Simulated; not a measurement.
## Telling isomers of C3H8N2 apart by their spectra

These gas-phase data were calculated for one isomer of C3H8N2 at r2SCAN-D4/def2-SVP (harmonic, unscaled wavenumbers; equilibrium rotational constants with average atomic masses):

| Quantity | Value |
| --- | --- |
| rotational constants | 7.949, 4.058, 2.961 GHz |
| all wavenumbers above 1500 cm⁻¹ | 3591, 3492, 3351, 3126, 3117, 3045, 3020, 3003, 1743, 1629 |

Candidates:

(1) `C=NCCN`, a singlet
(2) `CC(C)=NN`, a singlet
(3) `[H]/N=C\[C@H](C)N`, a singlet

Task: Which structure fits?

Result: Candidate (3). 3 modes lie between 3250 and 3800 cm⁻¹, one for each N–H bond, while (1) has 2, (2) has 2.

The same quantities for all candidates:

```tsv
	rotational constants (GHz)	wavenumbers above 1500 cm⁻¹	E above the lowest, r2SCAN-D4/def2-SVP (kcal/mol)
(1)	12.93, 2.855, 2.581	3565, 3484, 3130, 3085, 3038, 3022, 2966, 2934, 1749, 1652	9.4
(2)	8.463, 4.076, 2.859	3621, 3439, 3159, 3148, 3080, 3070, 3010, 2997, 1713, 1638	6.8
(3)	7.949, 4.058, 2.961	3591, 3492, 3351, 3126, 3117, 3045, 3020, 3003, 1743, 1629	0.0
```

Harmonic stretches to hydrogen usually lie a few per cent above observed fundamentals. Each candidate is one conformer. Programs: an electronic-structure code.

Time and hardware: 6 timed runs behind this (inputs of 13 atoms) needed 27 s to 2.9 min of wall time each (median 1.7 min), on 2 threads of Arm Neoverse V1. Launch command: `dft run input.yaml --threads 2 --pin off --max-ram 4350MiB --events-out events.jsonl --progress --plain --runs-dir runs`. The hosts were shared, so the times are rough. The program was a development build.
